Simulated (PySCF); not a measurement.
Positional isomers: propene methyl. Gas-phase values, no solvent. One relaxed conformer stands for each flexible species; it need not be the lowest. Strings in code marks are SMILES.

These are M06-2X/def2-TZVP // PBE0-D3(BJ)/def2-TZVP (PySCF) values and carry that method's errors. Excitations are Tamm–Dancoff values on a coarser integration grid. The basis has no diffuse functions, so Rydberg states are missing or too high.

```
species                         HOMO–LUMO gap (eV)  T1 excitation (TDA) (eV)
------------------------------  ------------------  ------------------------
`C=C(C)C`                                     9.71                      4.81
`C=CCC` (C–C–C–C torsion 120°)                9.88                      4.87
`C/C=C/C`                                     9.76                         ?
```

What belongs in the gaps?


- `C/C=C/C`, T1 excitation (TDA) (eV): 4.82
